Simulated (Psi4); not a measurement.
# SiO2 (silicon dioxide molecule), step by step, part 2 of 3

Psi4 1.11. Earlier steps stand in the parts before.

## 3. The doublet cation: a single-point energy at USVWN-RPA/def2-TZVP (density fitting) (run 2)

Input file o2si.dat:

```
memory 1600 mb

molecule molecule1 {
  1 2
  O      0.700475     1.234376     0.520789
  Si    -0.000344     0.000213    -0.000073
  O     -0.700430    -1.234429    -0.520780
}

set basis def2-TZVP
set reference uks

E = energy("svwn")
```

Command:

```
$ psi4 -n 1 o2si.dat o2si.out
```

o2si.out:

```text
Psi4 1.11 release

   => Loading Basis Set <=

    Name: DEF2-TZVP
    Role: ORBITAL
    Keyword: BASIS

         ---------------------------------------------------------
                                   SCF
                              UKS Reference
                        1 Threads,   1525 MiB Core
         ---------------------------------------------------------

  ==> Geometry <==

    Molecular point group: cs
    Full point group: Cs

    Geometry (in Angstrom), charge = 1, multiplicity = 2:

       Center              X                  Y                   Z               Mass
    ------------   -----------------  -----------------  -----------------  -----------------
         O            0.834577481444     1.260587777095     0.000000000000    15.994914619570
         SI          -0.000198069602     0.000130485573     0.000000000000    27.976926534650
         O           -0.834231035162    -1.260816011217     0.000000000000    15.994914619570

  Running in cs symmetry.

  Rotational constants: A = 5713670.03064  B =      0.23056  C =      0.23056 [cm^-1]
  Rotational constants: A = 171291518268.78244  B =   6912.02183  C =   6912.02155 [MHz]
  Nuclear repulsion =   89.606805187432670

  Charge       = 1
  Multiplicity = 2
  Electrons    = 29
  Nalpha       = 15
  Nbeta        = 14

  ==> Algorithm <==

  SCF Algorithm Type is DF.
  DIIS enabled.
  MOM disabled.
  Fractional occupation disabled.
  Guess Type is SAD.
  Energy threshold   = 1.00e-06
  Density threshold  = 1.00e-06
  Integral threshold = 1.00e-12

  ==> Primary Basis <==

  Basis Set: DEF2-TZVP
    Blend: DEF2-TZVP
    Number of shells: 35
    Number of basis functions: 99
    Number of Cartesian functions: 114
    Spherical Harmonics?: true
    Max angular momentum: 3

  ==> DFT Potential <==

   => LibXC <=

    Version 7.1.2

   => Composite Functional: SVWN <=

    Slater exchange
    Vosko, Wilk & Nusair (VWN5_RPA)

    Deriv               =              1
    GGA                 =          FALSE
    Meta                =          FALSE

    Exchange Hybrid     =          FALSE
    MP2 Hybrid          =          FALSE

   => Exchange Functionals <=

    1.0000         XC_LDA_X

   => Correlation Functionals <=

    1.0000   XC_LDA_C_VWN_RPA

   => LibXC Density Thresholds  <==

    XC_LDA_C_VWN_RPA:  1.00E-15
    XC_LDA_X:  1.00E-15

   => Molecular Quadrature <=

    Radial Scheme          =       TREUTLER
    Pruning Scheme         =           NONE
    Nuclear Scheme         =       TREUTLER

    Blocking Scheme        =         OCTREE
    BS radius alpha        =              1
    Pruning alpha          =              1
    Radial Points          =             75
    Spherical Points       =            302
    Total Points           =          65322
    Total Blocks           =            559
    Max Points             =            256
    Max Functions          =             96
    Weights Tolerance      =       1.00E-15

   => Loading Basis Set <=

    Name: (DEF2-TZVP AUX)
    Role: JKFIT
    Keyword: DF_BASIS_SCF

  ==> Integral Setup <==

  DFHelper Memory: AOs need 0.023 GiB; user supplied 1.081 GiB.
  SCF_SUBTYPE=INCORE selected. In-core MEM_DF algorithm will be used.
  Using in-core AOs.

  ==> MemDFJK: Density-Fitted J/K Matrices <==

    J tasked:                   Yes
    K tasked:                    No
    wK tasked:                   No
    Memory [MiB]:              1106
    Algorithm:                 Core
    Schwarz Cutoff:           1E-12
    Mask sparsity (%):       2.1835
    Fitting Condition:        1E-10

   => Auxiliary Basis Set <=

  Basis Set: (DEF2-TZVP AUX)
    Blend: DEF2-UNIVERSAL-JKFIT
    Number of shells: 88
    Number of basis functions: 282
    Number of Cartesian functions: 341
    Spherical Harmonics?: true
    Max angular momentum: 4

  Cached 100.0% of DFT collocation blocks in 0.037 [GiB].

  Minimum eigenvalue in the overlap matrix is 9.4962793499E-04.
  Reciprocal condition number of the overlap matrix is 2.1583471367E-04.
    Using symmetric orthogonalization.

  ==> Pre-Iterations <==

  SCF Guess: Superposition of Atomic Densities via on-the-fly atomic UHF (no occupation information).

   -------------------------
    Irrep   Nso     Nmo
   -------------------------
     A'        67      67
     A"        32      32
   -------------------------
    Total      99      99
   -------------------------

  ==> Iterations <==

                           Total Energy        Delta E     RMS |[F,P]|

   @DF-UKS iter SAD:  -437.89638123548769   -4.37896e+02   0.00000e+00
    Occupation by irrep:
             Ap   App
    DOCC [    12,    2 ]
    SOCC [     0,    1 ]
    NA   [    12,    3 ]
    NB   [    12,    2 ]

   @DF-UKS iter   1:  -437.69905637613300    1.97325e-01   1.09147e-02 DIIS/ADIIS
   @DF-UKS iter   2:  -435.88612958946038    1.81293e+00   2.85084e-02 DIIS/ADIIS
    Occupation by irrep:
             Ap   App
    DOCC [    11,    3 ]
    SOCC [     1,    0 ]
    NA   [    12,    3 ]
    NB   [    11,    3 ]

   @DF-UKS iter   3:  -437.93468678587453   -2.04856e+00   2.86055e-03 DIIS/ADIIS
    Occupation by irrep:
             Ap   App
    DOCC [    12,    2 ]
    SOCC [     0,    1 ]
    NA   [    12,    3 ]
    NB   [    12,    2 ]

   @DF-UKS iter   4:  -437.94248269444637   -7.79591e-03   1.52097e-03 DIIS/ADIIS
   @DF-UKS iter   5:  -437.94454551488957   -2.06282e-03   1.10567e-03 DIIS/ADIIS
    Occupation by irrep:
             Ap   App
    DOCC [    11,    3 ]
    SOCC [     1,    0 ]
    NA   [    12,    3 ]
    NB   [    11,    3 ]

   @DF-UKS iter   6:  -437.93739363274523    7.15188e-03   1.92008e-03 DIIS/ADIIS
    Occupation by irrep:
[... 14 lines left out ...]
   @DF-UKS iter   8:  -437.94582253228077    1.12768e-04   8.10547e-04 DIIS/ADIIS
[... 8 lines left out ...]
   @DF-UKS iter  10:  -437.94629843429459   -3.56662e-04   6.89532e-04 DIIS/ADIIS
[... 8 lines left out ...]
   @DF-UKS iter  12:  -437.94624705634777   -6.53096e-05   7.08798e-04 DIIS/ADIIS
[... 15 lines left out ...]
   @DF-UKS iter  14:  -437.94552284617163    6.33051e-05   9.34758e-04 DIIS/ADIIS
[... 15 lines left out ...]
   @DF-UKS iter  16:  -437.94531954002258    8.75103e-04   9.93543e-04 DIIS/ADIIS
[... 1 line left out ...]
   @DF-UKS iter  18:  -437.94547805294206    3.20531e-04   9.50757e-04 DIIS/ADIIS
[... 8 lines left out ...]
   @DF-UKS iter  20:  -437.94552572170119    3.88145e-04   9.37670e-04 DIIS/ADIIS
[... 1 line left out ...]
   @DF-UKS iter  22:  -437.94228739868936    2.79283e-03   1.60331e-03 DIIS/ADIIS
[... 1 line left out ...]
   @DF-UKS iter  24:  -437.94528398900150   -3.92733e-03   1.00282e-03 DIIS/ADIIS
[... 8 lines left out ...]
   @DF-UKS iter  26:  -437.94545522321118   -3.23891e-03   9.57153e-04 DIIS/ADIIS
[... 8 lines left out ...]
   @DF-UKS iter  28:  -437.94369509477229    2.12044e-03   1.35490e-03 DIIS/ADIIS
[... 8 lines left out ...]
   @DF-UKS iter  30:  -437.94441770812210    1.57043e-03   1.20757e-03 DIIS/ADIIS
[... 8 lines left out ...]
   @DF-UKS iter  32:  -437.94276264424531    1.66777e-03   1.52413e-03 DIIS/ADIIS
[... 1 line left out ...]
   @DF-UKS iter  34:  -437.94124168101553    5.12732e-04   1.76569e-03 DIIS/ADIIS
[... 1 line left out ...]
   @DF-UKS iter  36:  -437.93989655649028   -1.03318e-03   1.95441e-03 DIIS/ADIIS
[... 8 lines left out ...]
   @DF-UKS iter  38:  -437.94532769297143   -3.92269e-03   9.91258e-04 DIIS/ADIIS
[... 8 lines left out ...]
   @DF-UKS iter  40:  -437.94222413415520    1.31707e-03   1.61324e-03 DIIS/ADIIS
[... 1 line left out ...]
   @DF-UKS iter  42:  -437.94364265334991   -2.02957e-03   1.36282e-03 DIIS/ADIIS
[... 1 line left out ...]
   @DF-UKS iter  44:  -437.94306979773575    2.63286e-05   1.46891e-03 DIIS/ADIIS
[... 8 lines left out ...]
   @DF-UKS iter  46:  -437.94558826029800   -1.80121e-03   9.18969e-04 DIIS/ADIIS
[... 15 lines left out ...]
   @DF-UKS iter  48:  -437.94469592450912    1.02510e-03   1.14545e-03 DIIS/ADIIS
[... 8 lines left out ...]
   @DF-UKS iter  50:  -437.94441586965689    3.44653e-05   1.20753e-03 DIIS/ADIIS
[... 1 line left out ...]
   @DF-UKS iter  52:  -437.94215254869761   -4.92603e-03   1.62531e-03 DIIS/ADIIS
[... 7 lines left out ...]
   @DF-UKS iter  53:  -437.94411605873262   -1.96351e-03   1.27118e-03 DIIS/ADIIS
   @DF-UKS iter  54:  -437.94404638324824    6.96755e-05   1.28545e-03 DIIS/ADIIS
    Occupation by irrep:
             Ap   App
    DOCC [    12,    2 ]
    SOCC [     0,    1 ]
    NA   [    12,    3 ]
    NB   [    12,    2 ]

   @DF-UKS iter  55:  -437.94388924491977    1.57138e-04   1.31689e-03 DIIS/ADIIS
   @DF-UKS iter  56:  -437.94508543590581   -1.19619e-03   1.05291e-03 DIIS/ADIIS
    Occupation by irrep:
             Ap   App
    DOCC [    11,    3 ]
    SOCC [     1,    0 ]
    NA   [    12,    3 ]
    NB   [    11,    3 ]

   @DF-UKS iter  57:  -437.94448460336253    6.00833e-04   1.19291e-03 DIIS/ADIIS
   @DF-UKS iter  58:  -437.94482909698496   -3.44494e-04   1.11494e-03 DIIS/ADIIS
    Occupation by irrep:
             Ap   App
    DOCC [    12,    2 ]
    SOCC [     0,    1 ]
    NA   [    12,    3 ]
    NB   [    12,    2 ]

   @DF-UKS iter  59:  -437.94542244233287   -5.93345e-04   9.66029e-04 DIIS/ADIIS
    Occupation by irrep:
             Ap   App
    DOCC [    11,    3 ]
    SOCC [     1,    0 ]
    NA   [    12,    3 ]
    NB   [    11,    3 ]

   @DF-UKS iter  60:  -437.94543931733256   -1.68750e-05   9.61478e-04 DIIS/ADIIS
    Occupation by irrep:
             Ap   App
    DOCC [    12,    2 ]
    SOCC [     0,    1 ]
    NA   [    12,    3 ]
    NB   [    12,    2 ]

   @DF-UKS iter  61:  -437.94366589487714    1.77342e-03   1.36040e-03 DIIS/ADIIS
    Occupation by irrep:
             Ap   App
    DOCC [    11,    3 ]
    SOCC [     1,    0 ]
    NA   [    12,    3 ]
    NB   [    11,    3 ]

   @DF-UKS iter  62:  -437.94323398706308    4.31908e-04   1.44083e-03 DIIS/ADIIS
   @DF-UKS iter  63:  -437.94443974251300   -1.20576e-03   1.20247e-03 DIIS/ADIIS
   @DF-UKS iter  64:  -437.94424217913848    1.97563e-04   1.24460e-03 DIIS/ADIIS
   @DF-UKS iter  65:  -437.94294056770309    1.30161e-03   1.49284e-03 DIIS/ADIIS
    Occupation by irrep:
             Ap   App
    DOCC [    12,    2 ]
    SOCC [     0,    1 ]
    NA   [    12,    3 ]
    NB   [    12,    2 ]

   @DF-UKS iter  66:  -437.93926382521352    3.67674e-03   2.03660e-03 DIIS/ADIIS
   @DF-UKS iter  67:  -437.94342705520955   -4.16323e-03   1.40561e-03 DIIS/ADIIS
    Occupation by irrep:
             Ap   App
    DOCC [    11,    3 ]
    SOCC [     1,    0 ]
    NA   [    12,    3 ]
    NB   [    11,    3 ]

   @DF-UKS iter  68:  -437.94583143309183   -2.40438e-03   8.48251e-04 DIIS/ADIIS
   @DF-UKS iter  69:  -437.94578620483236    4.52283e-05   8.61952e-04 DIIS/ADIIS
    Occupation by irrep:
             Ap   App
    DOCC [    12,    2 ]
    SOCC [     0,    1 ]
    NA   [    12,    3 ]
    NB   [    12,    2 ]

   @DF-UKS iter  70:  -437.94455366675663    1.23254e-03   1.17781e-03 DIIS/ADIIS
    Occupation by irrep:
             Ap   App
    DOCC [    11,    3 ]
    SOCC [     1,    0 ]
    NA   [    12,    3 ]
    NB   [    11,    3 ]

   @DF-UKS iter  71:  -437.94616562831749   -1.61196e-03   7.38190e-04 DIIS/ADIIS
   @DF-UKS iter  72:  -437.94210651792883    4.05911e-03   1.63259e-03 DIIS/ADIIS
   @DF-UKS iter  73:  -437.94459077442474   -2.48426e-03   1.16950e-03 DIIS/ADIIS
   @DF-UKS iter  74:  -437.94481112287593   -2.20348e-04   1.11921e-03 DIIS/ADIIS
    Occupation by irrep:
             Ap   App
    DOCC [    12,    2 ]
    SOCC [     0,    1 ]
    NA   [    12,    3 ]
    NB   [    12,    2 ]

   @DF-UKS iter  75:  -437.94602357234953   -1.21245e-03   7.86841e-04 DIIS/ADIIS
   @DF-UKS iter  76:  -437.94511648224761    9.07090e-04   1.04543e-03 DIIS/ADIIS
   @DF-UKS iter  77:  -437.94567321532509   -5.56733e-04   8.95566e-04 DIIS/ADIIS
   @DF-UKS iter  78:  -437.94565839816539    1.48172e-05   8.99899e-04 DIIS/ADIIS
    Occupation by irrep:
             Ap   App
    DOCC [    11,    3 ]
    SOCC [     1,    0 ]
    NA   [    12,    3 ]
    NB   [    11,    3 ]

   @DF-UKS iter  79:  -437.94573610541545   -7.77073e-05   8.77041e-04 DIIS/ADIIS
    Occupation by irrep:
             Ap   App
    DOCC [    12,    2 ]
    SOCC [     0,    1 ]
    NA   [    12,    3 ]
    NB   [    12,    2 ]

   @DF-UKS iter  80:  -437.93787854946714    7.85756e-03   2.20760e-03 DIIS/ADIIS
    Occupation by irrep:
             Ap   App
    DOCC [    11,    3 ]
    SOCC [     1,    0 ]
    NA   [    12,    3 ]
    NB   [    11,    3 ]

   @DF-UKS iter  81:  -437.94624524219591   -8.36669e-03   7.09355e-04 DIIS/ADIIS
   @DF-UKS iter  82:  -437.94573807877271    5.07163e-04   8.76619e-04 DIIS/ADIIS
   @DF-UKS iter  83:  -437.94264940442474    3.08867e-03   1.54348e-03 DIIS/ADIIS
    Occupation by irrep:
             Ap   App
    DOCC [    12,    2 ]
    SOCC [     0,    1 ]
    NA   [    12,    3 ]
    NB   [    12,    2 ]

   @DF-UKS iter  84:  -437.94544473806286   -2.79533e-03   9.60095e-04 DIIS/ADIIS
   @DF-UKS iter  85:  -437.94202497480546    3.41976e-03   1.64559e-03 DIIS/ADIIS
   @DF-UKS iter  86:  -437.94589930391157   -3.87433e-03   8.27027e-04 DIIS/ADIIS
   @DF-UKS iter  87:  -437.94176082110528    4.13848e-03   1.68675e-03 DIIS/ADIIS
   @DF-UKS iter  88:  -437.94283036700352   -1.06955e-03   1.51219e-03 DIIS/ADIIS
   @DF-UKS iter  89:  -437.94415330079522   -1.32293e-03   1.26325e-03 DIIS/ADIIS
    Occupation by irrep:
             Ap   App
    DOCC [    11,    3 ]
    SOCC [     1,    0 ]
    NA   [    12,    3 ]
    NB   [    11,    3 ]

   @DF-UKS iter  90:  -437.94409067748109    6.26233e-05   1.27616e-03 DIIS/ADIIS
   @DF-UKS iter  91:  -437.94484579907208   -7.55122e-04   1.11108e-03 DIIS/ADIIS
   @DF-UKS iter  92:  -437.94583434257567   -9.88544e-04   8.46893e-04 DIIS/ADIIS
   @DF-UKS iter  93:  -437.94503595586497    7.98387e-04   1.06519e-03 DIIS/ADIIS
    Occupation by irrep:
             Ap   App
    DOCC [    12,    2 ]
    SOCC [     0,    1 ]
    NA   [    12,    3 ]
    NB   [    12,    2 ]

   @DF-UKS iter  94:  -437.94540758215169   -3.71626e-04   9.69806e-04 DIIS/ADIIS
   @DF-UKS iter  95:  -437.94506838067525    3.39201e-04   1.05731e-03 DIIS/ADIIS
   @DF-UKS iter  96:  -437.94235671565099    2.71167e-03   1.59222e-03 DIIS/ADIIS
   @DF-UKS iter  97:  -437.94003214430325    2.32457e-03   1.93617e-03 DIIS/ADIIS
   @DF-UKS iter  98:  -437.94269560623127   -2.66346e-03   1.53562e-03 DIIS/ADIIS
   @DF-UKS iter  99:  -437.94366939885936   -9.73793e-04   1.35984e-03 DIIS/ADIIS
   @DF-UKS iter 100:  -437.94408912786105   -4.19729e-04   1.27669e-03 DIIS/ADIIS

PsiException: Could not converge SCF iterations in 100 iterations.

  Failed to converge.

psi4.driver.p4util.exceptions.SCFConvergenceError: Could not converge SCF iterations in 100 iterations.

Printing out the relevant lines from the Psithon --> Python processed input file:
      O     -0.700430    -1.234429    -0.520780
    ""","molecule1")
    core.IO.set_default_namespace("molecule1")
    core.set_global_option("BASIS", "def2-TZVP")
    core.set_global_option("REFERENCE", "uks")
--> E = energy("svwn")

!-------------------------------------------------------!
!                                                       !
!  Could not converge SCF iterations in 100 iterations. !
!                                                       !
!-------------------------------------------------------!

    Psi4 run time: 0:00:13.04
```

Run time: 14 s. Hardware: 1 thread of Intel Xeon 6975P-C (Granite Rapids), shared host; peak memory 0.26 GiB.

The run stopped without converging.

(Part 2 of 3 ends here.)
